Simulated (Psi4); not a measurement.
# SiH2O (SMILES O=[SiH2]): TPSSh/def2-TZVPP

Aim: the energy change on altering one bond length of SiH2O at TPSSh/def2-TZVPP, from 2 runs. Input form: a Python script.

The results are computed with Psi4 1.11.

## 1. The structure to begin with

SiH2O has 4 atoms, charge 0, and is taken as a singlet. SMILES: `O=[SiH2]`. The shape is that of a PBE0-D4/def2-TZVP optimisation.

Bond lengths: O1–Si2 1.516 Å, Si2–H3 1.485 Å, Si2–H4 1.486 Å. Angles: O1–Si2–H3 124.0°, O1–Si2–H4 124.0°, H3–Si2–H4 111.9°.

## 2. A single-point energy at TPSSh/def2-TZVPP

h2osi.py reads:

```python
import psi4

psi4.set_memory('2200 MB')
psi4.set_num_threads(1)
psi4.core.set_output_file('run.log', False)

mol = psi4.geometry("""
0 1
O     -0.283200     0.413500     1.469500
Si    -0.006700     0.009800     0.034900
H      0.439900    -1.346000    -0.376200
H     -0.150000     0.922700    -1.128300
symmetry c1
""")

psi4.set_options({
    'basis': 'def2-TZVPP',
    'reference': 'rks',
    'puream': True,
    'e_convergence': 1e-09,
    'd_convergence': 1e-08,
    'scf_type': 'pk',
    'dft_radial_points': 99,
    'dft_spherical_points': 590,
})

e_tot, wfn = psi4.energy("tpssh", molecule=mol, return_wfn=True)
psi4.oeprop(wfn, "LOWDIN_CHARGES", "MULLIKEN_CHARGES", "WIBERG_LOWDIN_INDICES", title="TPSSH")
print(f'total energy {e_tot:.8f} hartree = {e_tot * 27.211386:.5f} eV')
```

On the command line:

```console
$ python h2osi.py
```

run.log (excerpt; [...] marks lines left out):

```text
[...]
  Running in c1 symmetry.
[...]
  Nuclear repulsion =   52.484789994440831
[...]
  Multiplicity = 1
[...]
  Nalpha       = 12
  Nbeta        = 12
[...]
    Number of basis functions: 101
[...]
   @RKS iter   1:  -365.66627665116948   -2.05058e-01   8.80772e-03 ADIIS/DIIS
[...]
   @RKS iter  11:  -365.96483937379583   -2.90470e-11   4.27152e-09 DIIS
[...]
    Orbital Energies [Eh]
    ---------------------
    Doubly Occupied:
       1A    -66.021836     2A    -19.022979     3A     -5.253561
       4A     -3.606172     5A     -3.597832     6A     -3.597040
       7A     -0.908314     8A     -0.510996     9A     -0.386438
      10A     -0.338414    11A     -0.308704    12A     -0.274796
[...]
  @RKS Final Energy:  -365.96483937379583
   => Energetics <=
    Nuclear Repulsion Energy =             52.4847899944408312
    One-Electron Energy =                -610.5907951505877236
    Two-Electron Energy =                 219.4928610900590797
    DFT Exchange-Correlation Energy =     -27.3516953077079776
    Empirical Dispersion Energy =           0.0000000000000000
    VV10 Nonlocal Energy =                  0.0000000000000000
    Total Energy =                       -365.9648393737958258
[...]
 Multipole Moments:
 ------------------------------------------------------------------------------------
     Multipole            Electronic (a.u.)      Nuclear  (a.u.)        Total (a.u.)
 ------------------------------------------------------------------------------------
 L = 1.  Multiply by 2.5417464519 to convert [e a0] to [Debye]
 Dipole X            :         -0.1992143            0.4532372            0.2540229
 Dipole Y            :          0.2909196           -0.6618064           -0.3708867
 Dipole Z            :          1.0343870           -2.3521705           -1.3177835
 Magnitude           :                                                    1.3923498
[...]
  Mulliken Charges: (a.u.)
   Center  Symbol    Alpha    Beta     Spin     Total
       1     O     4.25078  4.25078  0.00000 -0.50156
       2    SI     6.66534  6.66534  0.00000  0.66933
       3     H     0.54194  0.54194  0.00000 -0.08388
       4     H     0.54194  0.54194  0.00000 -0.08389
   Total alpha = 12.00000, Total beta = 12.00000, Total charge =  0.00000
  Lowdin Charges: (a.u.)
   Center  Symbol    Alpha    Beta     Spin     Total
       1     O     4.08987  4.08987  0.00000 -0.17973
       2    SI     6.78507  6.78507  0.00000  0.42986
[...]
```

On the terminal:

```text
total energy -365.96483937 hartree = -9958.41051 eV
```

Run time: 47 s. Hardware: 1 thread of Intel Xeon Platinum 8259CL at 2.50GHz (Skylake/Cascade Lake), shared host; peak memory 1.1 GiB.

## 3. The distorted shape: energy and gradient at TPSSh/def2-TZVPP

run.py reads:

```python
import psi4

psi4.set_memory(2200000000)
psi4.set_num_threads(1)
psi4.core.set_output_file('psi4.out', False)

mol = psi4.geometry("""
0 1
O
Si 1 1.515752
H 2 1.485479 1 124.04596
H 2 2.674 3 111.91135 1 -179.99635
symmetry c1
""")

options = {'puream': True, 'e_convergence': 1e-09, 'd_convergence': 1e-08, 'scf_type': 'pk', 'dft_radial_points': 99, 'dft_spherical_points': 590}
psi4.set_options(options)

e_tot, wfn = psi4.gradient('tpssh/def2-TZVPP', return_wfn=True)
psi4.oeprop(wfn, 'DIPOLE', 'QUADRUPOLE', 'WIBERG_LOWDIN_INDICES', title='TPSSH')
print('gradient / Eh bohr^-1')
print(e_tot.np.round(6))
print(f'energy = {wfn.energy():.10f} Eh')
for k, v in sorted(psi4.core.scalar_variables().items()):
    print(f'{k:45s} {v:18.10f}')
```

On the command line:

```console
$ python run.py
```

psi4.out (excerpt; [...] marks lines left out):

```text
[...]
  Running in c1 symmetry.
[...]
  Nuclear repulsion =   49.739065742870970
[...]
  Multiplicity = 1
[...]
  Nalpha       = 12
  Nbeta        = 12
[...]
    Number of basis functions: 101
[...]
   @RKS iter   1:  -365.48061784088640   -1.71334e-01   9.20430e-03 ADIIS/DIIS
[...]
   @RKS iter  13:  -365.84733438484568   -4.09273e-12   7.40345e-09 DIIS
[...]
  @RKS Final Energy:  -365.84733438484568
   => Energetics <=
    Nuclear Repulsion Energy =             49.7390657428709702
    One-Electron Energy =                -604.4957294574689968
    Two-Electron Energy =                 216.1085783915099796
    DFT Exchange-Correlation Energy =     -27.1992490617575982
    Empirical Dispersion Energy =           0.0000000000000000
    VV10 Nonlocal Energy =                  0.0000000000000000
    Total Energy =                       -365.8473343848456807
[...]
  -Total Gradient:
     Atom            X                  Y                   Z
    ------   -----------------  -----------------  -----------------
       1        0.000000858204     0.000295873751     0.003714115664
       2       -0.000004674434    -0.039889736724    -0.026499449731
       3        0.000000656616     0.000439245143    -0.002340767037
       4        0.000003158331     0.039164573341     0.025128781552
[...]
 Multipole Moments:
 ------------------------------------------------------------------------------------
     Multipole            Electronic (a.u.)      Nuclear  (a.u.)        Total (a.u.)
 ------------------------------------------------------------------------------------
 L = 1.  Multiply by 2.5417464519 to convert [e a0] to [Debye]
 Dipole X            :         -0.0001860            0.0001416           -0.0000444
 Dipole Y            :         -1.4852391            0.8822528           -0.6029863
 Dipole Z            :         -2.1049362            3.0811432            0.9762070
 Magnitude           :                                                    1.1474200
 L = 2.  Multiply by 1.3450342976 to convert [e a0^2] to [Debye ang]
 Quadrupole XX       :        -13.3000041            0.0000001          -13.3000040
 Quadrupole XY       :         -0.0013497            0.0012325           -0.0001171
[...]
```

The script printed:

```text
gradient / Eh bohr^-1
[[ 1.0000e-06  2.9600e-04  3.7140e-03]
 [-5.0000e-06 -3.9890e-02 -2.6499e-02]
 [ 1.0000e-06  4.3900e-04 -2.3410e-03]
 [ 3.0000e-06  3.9165e-02  2.5129e-02]]
energy = -365.8473343848 Eh
CURRENT ENERGY                                   -365.8473343848
CURRENT REFERENCE ENERGY                         -365.8473343848
DD SOLVATION ENERGY                                 0.0000000000
DFT FUNCTIONAL TOTAL ENERGY                      -365.8473343848
DFT TOTAL ENERGY                                 -365.8473343848
DFT VV10 ENERGY                                     0.0000000000
DFT XC ENERGY                                     -27.1992490618
GRID ELECTRONS ALPHA                               12.0000000789
GRID ELECTRONS BETA                                12.0000000789
GRID ELECTRONS TOTAL                               24.0000001578
NUCLEAR REPULSION ENERGY                           49.7390657429
ONE-ELECTRON ENERGY                              -604.4957294575
PCM POLARIZATION ENERGY                             0.0000000000
PE ENERGY                                           0.0000000000
SCF ITERATION ENERGY                             -365.8473343848
SCF ITERATIONS                                     13.0000000000
SCF TOTAL ENERGY                                 -365.8473343848
TWO-ELECTRON ENERGY                               216.1085783915
XC GRID RADIAL POINTS                              99.0000000000
XC GRID SPHERICAL POINTS                          590.0000000000
XC GRID TOTAL POINTS                           225560.0000000000
```

It took 67 s on 1 thread of Intel Xeon Platinum 8259CL at 2.50GHz (Skylake/Cascade Lake), shared host; peak memory 1 GiB.

## 4. Summary of results

Level: TPSSh/def2-TZVPP.

| quantity | value |
| --- | --- |
| first shape: total energy | -365.96484 Eh |
| first shape: dipole moment | 3.54 D |
| first shape: HOMO energy | -7.48 eV |
| first shape: LUMO energy | -2.59 eV |
| first shape: HOMO–LUMO gap | 4.88 eV |
| distorted shape: total energy | -365.84733 Eh |
| distorted shape: dipole moment | 2.92 D |
| distorted shape: HOMO energy | -7.19 eV |
| distorted shape: LUMO energy | -4.03 eV |
| distorted shape: HOMO–LUMO gap | 3.16 eV |
| distorted shape: largest force on an atom | 2.463 eV/Å |
| energy change with the Si2–H4 bond stretched from 1.486 to 2.674 Å | 3.197 eV |

**Reading.** One bond (distorted shape) is far stretched, which a spin-restricted single reference describes badly; a broken-symmetry solution may lie lower. With the Si2–H4 bond stretched from 1.486 to 2.674 Å the energy rises by 3.20 eV (309 kJ/mol). The first shape isn't relaxed at this level, so the change isn't measured from a minimum. A restricted reference can't describe the breaking bond well at this length. Mulliken charges (first shape) run from -0.50 on O1 to +0.67 on Si2.
